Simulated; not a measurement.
These are frozen-core CCSD(T)/cc-pVTZ // B3LYP-D3(BJ)/def2-TZVP in values and carry that method's errors. The geometry is that of the parent before the electron was removed.

Input:
```yaml
crystal:
  periodic: [false, false, false]
  atoms:
    - { symbol: C, position_ang: [1.612676, -0.330479, -0.311511] }
    - { symbol: C, position_ang: [0.346335, -0.070972, -0.066925] }
    - { symbol: C, position_ang: [-0.69252, 0.926121, 0.18589] }
    - { symbol: C, position_ang: [-1.00897, -0.577442, 0.142757] }
    - { symbol: H, position_ang: [1.964273, -1.346967, -0.442445] }
    - { symbol: H, position_ang: [2.345475, 0.463788, -0.38999] }
    - { symbol: H, position_ang: [-1.040577, 1.538334, -0.638257] }
    - { symbol: H, position_ang: [-0.719029, 1.419479, 1.150804] }
    - { symbol: H, position_ang: [-1.243274, -1.07034, 1.079411] }
    - { symbol: H, position_ang: [-1.564391, -0.951523, -0.709731] }
basis:
  gaussian: { orbitals: cc-pVTZ }
correlation:
  method: ccsd_t
total_charge: 1
magnetization:
  spin_polarized: true
  initial_magnetization: 1
```

Output:

```
Functional definition: HF
1148 factors; integrals over basis functions are off by at most 1.0e-3 eV
mean field evaluation 1: about -4203.5010 eV, gradient 2.8e1 eV
mean field evaluation 2: about -4203.5034 eV, gradient 2.8e1 eV
mean field evaluation 4: about -4207.8524 eV, gradient 2.8e0 eV
mean field evaluation 8: about -4207.9378 eV, gradient 1.1e-1 eV
mean field evaluation 16: about -4207.9284 eV, gradient 7.5e-1 eV
mean field evaluation 32: about -4206.2601 eV, gradient 2.4e-1 eV
mean field evaluation 64: about -4206.4174 eV, gradient 8.2e-3 eV
mean field evaluation 96: about -4206.4174 eV, gradient 9.8e-3 eV
mean field -4207.93807447 eV, -154.6388719938 hartree, gradient 2.2e-6 eV, S^2 0.755881; 1 other end points of the search recorded, 0 dependent functions left out
determinant -4207.93807447 eV, -154.6388719938 hartree, with singles and doubles -4225.48563560 eV, -155.2837329714 hartree
determinant -4206.26338146 eV, -154.5773281611 hartree, with singles and doubles -4224.15294970 eV, -155.2347576679 hartree
4 core orbitals not correlated
reference -4207.93807447 eV, -154.6388719938 hartree; 11, 10 occupied and 189, 190 virtual orbitals, 1148 factors
second order -16.15317987 eV of doubles, -0.00000000 eV of singles
cycle   1  -17.26714775 eV  change    -1.4e0 eV  update   2.4e-2
cycle   2  -17.30653647 eV  change   -3.9e-2 eV  update   5.1e-3
cycle   3  -17.30441516 eV  change    2.1e-3 eV  update   2.1e-3
cycle   4  -17.30558194 eV  change   -1.2e-3 eV  update   8.4e-4
cycle   5  -17.30577072 eV  change   -1.9e-4 eV  update   4.5e-4
cycle   6  -17.30599547 eV  change   -2.2e-4 eV  update   1.6e-4
cycle   7  -17.30612433 eV  change   -1.3e-4 eV  update   5.8e-5
cycle   8  -17.30613996 eV  change   -1.6e-5 eV  update   1.7e-5
perturbative correction -0.71149843 eV, -0.0261470852 hartree
Total energy: -4225.95571286 eV, -155.3010079921 hartree
```

Cost: very roughly 18 core-minutes.
